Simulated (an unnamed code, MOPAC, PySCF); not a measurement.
System: C$_{4}$H$_{5}$, net charge 0, doublet state. SMILES: C1[CH]CC=1
Geometry from a B3LYP-D3(BJ)/def2-TZVP (unnamed code) optimisation:
```
C
H 1 1.0930
H 1 1.0930 2 108.95
C 1 1.5309 2 115.73 3 132.45
H 4 1.0791 1 133.51 2 -64.61
C 4 1.3938 5 135.05 1 -180.00
H 6 1.0818 4 133.11 5 0.00
C 6 1.3938 7 133.11 4 180.00
H 8 1.0791 6 135.05 7 0.00
```
Charge 0, spin multiplicity 2.

Unscaled harmonic wavenumbers (cm⁻¹) in rising order, each level at the stationary point that it reaches from this structure (no distance between atoms moves by over 0.3 Å); the order of modes can differ between levels, and a negative number is imaginary. B3LYP-D3(BJ)/def2-TZVP (PySCF, at the structure above): 390, 537, 550, 865, 898, 922, 928, 959, 1005, 1082, 1173, 1193, 1229, 1333, 1436, 1486, 3033, 3069, 3189, 3221, 3232.

PM3 (MOPAC): 348, 624, 639, 851, 890, 940, 954, 971, 980, 1016, 1115, 1196, 1267, 1295, 1394, 1547, 3039, 3096, 3201, 3217, 3230. Zero-point energy 45.5 against 45.4 kcal/mol; where all levels lie over 400 cm⁻¹, the wavenumbers are on average 1.013 times those of B3LYP-D3(BJ)/def2-TZVP.

HF/3-21G (unnamed code): 401, 600, 606, 862, 932, 960, 984, 1009, 1048, 1188, 1201, 1262, 1353, 1414, 1449, 1627, 3235, 3285, 3399, 3418, 3437. Zero-point energy 48.1 against 45.4 kcal/mol; where all levels lie over 400 cm⁻¹, the wavenumbers are on average 1.061 times those of B3LYP-D3(BJ)/def2-TZVP.

HF/6-31G* (unnamed code): 405, 491, 545, 920, 943, 973, 999, 1026, 1075, 1183, 1243, 1295, 1352, 1446, 1517, 1633, 3213, 3251, 3386, 3408, 3421. Zero-point energy 48.2 against 45.4 kcal/mol; where all levels lie over 400 cm⁻¹, the wavenumbers are on average 1.058 times those of B3LYP-D3(BJ)/def2-TZVP.
